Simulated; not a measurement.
Input (r2SCANh/def2-TZVPD):

Input:
```yaml
crystal:
  periodic: [false, false, false]
  atoms:
    - {symbol: C, position_ang: [-0.00000000, -0.00000000, -0.16250200]}
    - {symbol: H, position_ang: [0.00000000, 0.00000000, 0.97501202]}
basis:
  gaussian:
    orbitals: def2-TZVPD
hamiltonian:
  xc: {name: r2SCANh}
total_charge: 1
output: {forces: true}
```

End of the output:

```
Functional definition: r2SCANh
integrals: 0.00 GiB planned
225 factors; their error is unknown
mean field: 0.07 GiB planned
mean field evaluation 1: about -1035.1286 eV, gradient 1.2e1 eV
mean field evaluation 2: about -1035.4024 eV, gradient 5.4e0 eV
mean field evaluation 4: about -1035.4782 eV, gradient 4.7e-2 eV
mean field evaluation 8: about -1035.4557 eV, gradient 4.2e-4 eV
mean field -1035.45567594 eV, -38.0522942336 hartree, gradient 1.0e-5 eV, S^2 0.000000; 0 other end points of the search recorded, 0 dependent functions left out
the calculation of the forces begins
reference -1035.45568215 eV, -38.0522944621 hartree; 3, 3 occupied and 43, 43 virtual orbitals, 225 factors
Total energy: -1035.45568215 eV, -38.0522944621 hartree
Atom 0 at    -0.000000    -0.000000    -0.162502 Å, force    -0.000000     0.000000    -0.009804 eV/Å
Atom 1 at     0.000000     0.000000     0.975012 Å, force     0.000000    -0.000000     0.009804 eV/Å
Dipole moment:    -0.000000     0.000000     0.301057 e Å
```
